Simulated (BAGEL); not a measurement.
# A workflow on C3H4F2 (SMILES CC(F)=CF)

Wanted: the energy (HF/cc-pVDZ), then the energy (NEVPT2(2,2)/cc-pVDZ) of C3H4F2. 

The calculation is run with BAGEL 1.2.2.

1 further run of the same task is left out (set aside as unsound or not needed).

## Step 1: The molecule

The species is C3H4F2 (9 atoms), meant as a singlet with charge 0. As SMILES, `CC(F)=CF`. The C2–F3 distance was set to 2.153 Å, away from the relaxed value. At this shape a bond of the SMILES string is far longer than usual.

Bond lengths: C1–C2 1.476 Å, C2–C4 1.323 Å, C4–F5 1.339 Å, C1–H6 1.089 Å, C1–H7 1.093 Å, C1–H8 1.093 Å, C4–H9 1.082 Å. Angles: C1–C2–C4 128.4°, C2–C4–F5 120.9°, C2–C1–H6 110.3°, C2–C1–H7 110.4°, C2–C1–H8 110.3°, C2–C4–H9 124.5°, F5–C4–H9 114.6°, H6–C1–H7 109.0°, H6–C1–H8 109.0°, H7–C1–H8 107.8°. A long bond or contact: C2–F3 2.153 Å.

## Step 2: The energy at HF/cc-pVDZ (density fitting with svp-jkfit) (run 1)

input.json reads:

```json
{ "bagel" : [

{
  "title" : "molecule",
  "basis" : "cc-pvdz.json",
  "df_basis" : "svp-jkfit",
  "angstrom" : false,
  "geometry" : [
    { "atom" : "C", "xyz" : [    -1.67766673,    -1.83923264,    -1.28667672 ] },
    { "atom" : "C", "xyz" : [    -0.64360859,     0.23833226,     0.25911925 ] },
    { "atom" : "F", "xyz" : [     3.40887696,     0.57939003,     0.12698960 ] },
    { "atom" : "C", "xyz" : [    -1.88024537,     1.87861454,     1.68359480 ] },
    { "atom" : "F", "xyz" : [    -4.40321872,     1.79622248,     1.86897693 ] },
    { "atom" : "H", "xyz" : [    -3.72858649,    -1.89308984,    -1.12831767 ] },
    { "atom" : "H", "xyz" : [    -0.90684744,    -3.65166897,    -0.66250018 ] },
    { "atom" : "H", "xyz" : [    -1.16252739,    -1.58317475,    -3.27126710 ] },
    { "atom" : "H", "xyz" : [    -0.99642046,     3.36412824,     2.77434472 ] }
  ]
},

{ "title" : "hf" },

{ "title" : "print", "file" : "orbitals.molden", "orbitals" : true }

]}
```

The basis set cc-pVDZ is read from a file made from the Basis Set Exchange's data (not shown).

Started as:

```bash
$ BAGEL_NUM_THREADS=1 BAGEL input.json > input.out
```

The program printed:

```text
* using 1 threads per process

  ===============================================================
  ===============================================================

  *** Geometry ***

  { "atom" : "C", "xyz" : [     -1.677667,     -1.839233,     -1.286677 ] },
  { "atom" : "C", "xyz" : [     -0.643609,      0.238332,      0.259119 ] },
  { "atom" : "F", "xyz" : [      3.408877,      0.579390,      0.126990 ] },
  { "atom" : "C", "xyz" : [     -1.880245,      1.878615,      1.683595 ] },
  { "atom" : "F", "xyz" : [     -4.403219,      1.796222,      1.868977 ] },
  { "atom" : "H", "xyz" : [     -3.728586,     -1.893090,     -1.128318 ] },
  { "atom" : "H", "xyz" : [     -0.906847,     -3.651669,     -0.662500 ] },
  { "atom" : "H", "xyz" : [     -1.162527,     -1.583175,     -3.271267 ] },
  { "atom" : "H", "xyz" : [     -0.996420,      3.364128,      2.774345 ] },

  Number of auxiliary basis functions:      451

  Since a DF basis is specified, we compute 2- and 3-index integrals:
    o Being stored without compression. Storage requirement is 0.029 GB

  Number of basis functions:       90
  Number of electrons      :       40

    * METHOD: MOLECULE                             0.39

  *** RHF ***

  === Nuclear Repulsion ===
   155.8786306468

      * DIIS with orbital gradients will be used.

  === RHF iteration (cc-pvdz.json) ===
      0       -314.32214010          0.01576092           0.10
      1       -314.39623197          0.01656489           0.10
      2       -314.62509759          0.00256851           0.09
      3       -314.63071481          0.00113883           0.08
      4       -314.63186309          0.00026035           0.09
      5       -314.63196471          0.00011028           0.09
      6       -314.63198212          0.00004456           0.10
      7       -314.63198622          0.00000973           0.10
      8       -314.63198642          0.00000525           0.10
      9       -314.63198646          0.00000204           0.10
     10       -314.63198647          0.00000075           0.10
     11       -314.63198647          0.00000040           0.10
     12       -314.63198647          0.00000022           0.10
     13       -314.63198647          0.00000011           0.10
     14       -314.63198647          0.00000005           0.10
     15       -314.63198647          0.00000002           0.10
     16       -314.63198647          0.00000001           0.10
     17       -314.63198647          0.00000000           0.10
    * SCF iteration converged.

    * Permanent dipole moment:
           (    1.683809,     0.241855,     0.024682) a.u.

    * METHOD: HF                                   1.99

    * METHOD: PRINT                                0.04

  ===============================================================
```

Wall time 2.6 s (1 thread of Intel Xeon Platinum 8259CL at 2.50GHz (Skylake/Cascade Lake), shared host); peak memory 0.15 GiB.

## Step 3: A single-point energy at NEVPT2(2,2)/cc-pVDZ (density fitting with svp-jkfit) (run 2)

nevpt2.json reads:

```json
{ "bagel" : [

{
  "title" : "molecule",
  "basis" : "cc-pvdz.json",
  "df_basis" : "svp-jkfit",
  "angstrom" : false,
  "geometry" : [
    { "atom" : "C", "xyz" : [    -1.67766673,    -1.83923264,    -1.28667672 ] },
    { "atom" : "C", "xyz" : [    -0.64360859,     0.23833226,     0.25911925 ] },
    { "atom" : "F", "xyz" : [     3.40887696,     0.57939003,     0.12698960 ] },
    { "atom" : "C", "xyz" : [    -1.88024537,     1.87861454,     1.68359480 ] },
    { "atom" : "F", "xyz" : [    -4.40321872,     1.79622248,     1.86897693 ] },
    { "atom" : "H", "xyz" : [    -3.72858649,    -1.89308984,    -1.12831767 ] },
    { "atom" : "H", "xyz" : [    -0.90684744,    -3.65166897,    -0.66250018 ] },
    { "atom" : "H", "xyz" : [    -1.16252739,    -1.58317475,    -3.27126710 ] },
    { "atom" : "H", "xyz" : [    -0.99642046,     3.36412824,     2.77434472 ] }
  ]
},

{
  "title" : "hf"
},

{
  "title" : "casscf",
  "nstate" : 1,
  "nact" : 2,
  "nclosed" : 19,
  "active" : [19, 21],
  "maxiter" : 200,
  "natocc" : true
},

{
  "title" : "nevpt2",
  "nstate" : 1,
  "nact" : 2,
  "nclosed" : 19,
  "active" : [19, 21],
  "maxiter" : 200,
  "natocc" : true,
  "ncore" : 5
},

{
  "title" : "print",
  "file" : "orbitals.molden",
  "orbitals" : true
}

]}
```

The basis set cc-pVDZ is read from a file made from the Basis Set Exchange's data (not shown).

Started as:

```bash
$ BAGEL_NUM_THREADS=1 BAGEL nevpt2.json > nevpt2.out
```

The program printed:

```text
* using 1 threads per process

  ===============================================================
  ===============================================================

  *** Geometry ***

  { "atom" : "C", "xyz" : [     -1.677667,     -1.839233,     -1.286677 ] },
  { "atom" : "C", "xyz" : [     -0.643609,      0.238332,      0.259119 ] },
  { "atom" : "F", "xyz" : [      3.408877,      0.579390,      0.126990 ] },
  { "atom" : "C", "xyz" : [     -1.880245,      1.878615,      1.683595 ] },
  { "atom" : "F", "xyz" : [     -4.403219,      1.796222,      1.868977 ] },
  { "atom" : "H", "xyz" : [     -3.728586,     -1.893090,     -1.128318 ] },
  { "atom" : "H", "xyz" : [     -0.906847,     -3.651669,     -0.662500 ] },
  { "atom" : "H", "xyz" : [     -1.162527,     -1.583175,     -3.271267 ] },
  { "atom" : "H", "xyz" : [     -0.996420,      3.364128,      2.774345 ] },

  Number of auxiliary basis functions:      451

  Since a DF basis is specified, we compute 2- and 3-index integrals:
    o Being stored without compression. Storage requirement is 0.029 GB

  Number of basis functions:       90
  Number of electrons      :       40

    * METHOD: MOLECULE                             0.42

  *** RHF ***

  === Nuclear Repulsion ===
   155.8786306468

      * DIIS with orbital gradients will be used.

  === RHF iteration (cc-pvdz.json) ===
      0       -314.32214010          0.01576092           0.10
      1       -314.39623197          0.01656489           0.10
      2       -314.62509759          0.00256851           0.10
      3       -314.63071481          0.00113883           0.10
      4       -314.63186309          0.00026035           0.10
      5       -314.63196471          0.00011028           0.10
      6       -314.63198212          0.00004456           0.10
      7       -314.63198622          0.00000973           0.10
      8       -314.63198642          0.00000525           0.10
      9       -314.63198646          0.00000204           0.10
     10       -314.63198647          0.00000075           0.10
     11       -314.63198647          0.00000040           0.10
     12       -314.63198647          0.00000022           0.10
     13       -314.63198647          0.00000011           0.09
     14       -314.63198647          0.00000005           0.09
     15       -314.63198647          0.00000002           0.10
     16       -314.63198647          0.00000001           0.10
     17       -314.63198647          0.00000000           0.10
    * SCF iteration converged.

    * Permanent dipole moment:
           (    1.683809,     0.241855,     0.024682) a.u.

    * METHOD: HF                                   2.01

  ---------------------------
      CASSCF calculation
  ---------------------------

    ==== Active orbitals : =====
         Orbital 19
         Orbital 21
    ============================

    * nstate   :      1
    * nclosed  :     19
    * nact     :      2
    * nvirt    :     69
  === CASSCF iteration (cc-pvdz.json) ===

    * Using the second-order algorithm

      0  0      -314.66436022     8.56e-03      0.03

      1  0      -314.69594096     2.79e-03      0.65

      2  0      -314.70043984     2.03e-03      0.56

      3  0      -314.70137964     1.09e-03      0.65

      4  0      -314.70160618     5.25e-04      0.68

      5  0      -314.70165677     2.43e-04      0.70

      6  0      -314.70166759     1.12e-04      0.72

      7  0      -314.70166986     5.09e-05      0.73

      8  0      -314.70167033     2.31e-05      0.71

      9  0      -314.70167043     1.05e-05      0.72

     10  0      -314.70167045     4.77e-06      0.64

     11  0      -314.70167045     2.17e-06      0.58

     12  0      -314.70167045     9.84e-07      0.54

     13  0      -314.70167045     4.47e-07      0.51

     14  0      -314.70167045     2.03e-07      0.48

     15  0      -314.70167045     9.21e-08      0.43

     16  0      -314.70167045     4.18e-08      0.39

     17  0      -314.70167045     1.90e-08      0.37

     18  0      -314.70167045     8.61e-09      0.36

    * Second-order optimization converged. *

     guess   0:   closed 1.                   open ..

  === FCI iteration ===

      0  0      -314.61154953     1.22e-01      0.00
      1  0      -314.68758549     3.94e-02      0.00
      2  0 *    -314.70167045     4.78e-16      0.00

     * ci vector, state   0, <S^2> = 0.0000
       2.     0.9341964601
       .2    -0.3567589859

    * METHOD: CASSCF                              10.66

    * freezing 5 orbitals

  === DF-NEVPT2 calculation ===

    * 3-index integral transformation done
    * assembly done

      NEVPT2 correlation energy:   -0.7282346316      0.34

          (+0)     -0.6083316044
          (+0)'    -0.0354088996
          (+1)     -0.0228712218
          (+1)'    -0.0000000000
          (+2)     -0.0008761747
          (-1)     -0.0587309056
          (-1)'     0.0000000000
          (-2)     -0.0020158255

      NEVPT2 total energy:       -315.4299050824

    * METHOD: NEVPT2                               0.52

    * METHOD: PRINT                                0.02

  ===============================================================
```

It took 14 s on 1 thread of Intel Xeon Platinum 8259CL at 2.50GHz (Skylake/Cascade Lake), shared host; peak memory 0.15 GiB.

## Step 4: Summary of results

```
                                quantity          value
         run 1, HF/cc-pVDZ: total energy  -314.63199 Eh
        run 1, HF/cc-pVDZ: dipole moment         4.32 D
          run 1, HF/cc-pVDZ: HOMO energy      -11.66 eV
          run 1, HF/cc-pVDZ: LUMO energy        0.61 eV
        run 1, HF/cc-pVDZ: HOMO–LUMO gap       12.27 eV
run 2, NEVPT2(2,2)/cc-pVDZ: total energy  -315.42991 Eh
```
